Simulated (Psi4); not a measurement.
C$_{2}$H$_{3}$O$_{2}$, charge -2, doublet, at a GFN2-xTB geometry of the parent state (a state made from the parent by changing its charge; the spin is typed, not shown lowest) (methoxycarbonyl, CH$_{3}$OCO, as a gas-phase dianion, which is not bound against loss of an electron).

The Psi4 input:
```
memory 2 GB

molecule mol {
-2 2
  C    -1.154129   -0.133685   -0.004759
  O    -0.726708   -1.119467    0.601489
  O     0.009632    0.801733   -0.467424
  C     1.286913    0.412188   -0.148326
  H     1.794436    1.158845    0.491028
  H     1.240270   -0.545558    0.407536
  H     1.905198    0.257566   -1.052575
}

set basis def2-sv(p)
set reference uhf

energy('mp2')
print_variables()
```

Q: What MP2 correlation energy does MP2/def2-SV(P) (Psi4) give?

A: -0.6200 Eh

Q: Predict the nuclear repulsion energy, which the geometry alone sets.

A: 110.6590 Eh

Q: Give the SCF-reference <S^2> at the level MP2/def2-SV(P).

A: 0.763

Q: What total energy does MP2/def2-SV(P) give?

A: -227.1970 Eh

So small a dianion loses an electron in the gas phase. Only the basis, which has no diffuse functions, holds the electron here, so the electronic energies and <S^2> depend on the basis and don't describe a stable species.

These values belong to the state on which the SCF converged, which isn't shown to be the lowest.
